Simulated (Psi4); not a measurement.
C2H4S, triplet, at a GFN2-xTB geometry of the parent state (a higher spin typed on purpose: for a closed-shell molecule this is an excited state).

Psi4 was given this input:
```
memory 2 GB

molecule mol {
0 3
C     0.011731   -0.727088   -0.798507
S     0.002623   -0.013849    0.853379
C    -0.016566    0.752614   -0.774407
H    -0.888815   -1.259810   -1.072144
H     0.930506   -1.224936   -1.077171
H     0.882335    1.294024   -1.036144
H    -0.936987    1.259150   -1.031117
}

set {
  basis def2-sv(p)
  reference uks
}

energy('m06-2x')
print_variables()
```

Q: What does this run give for the <S^2>, nuclear repulsion energy, total energy, number of basis functions, dipole moment?

A: 
```yaml
"<S^2>": 2.004
nuclear_repulsion_energy: 101.9243 Eh
total_energy: -476.3487 Eh
number_of_basis_functions: 54
dipole_moment: 0.38 D
```

These values belong to the state on which the SCF converged, which isn't shown to be the lowest.
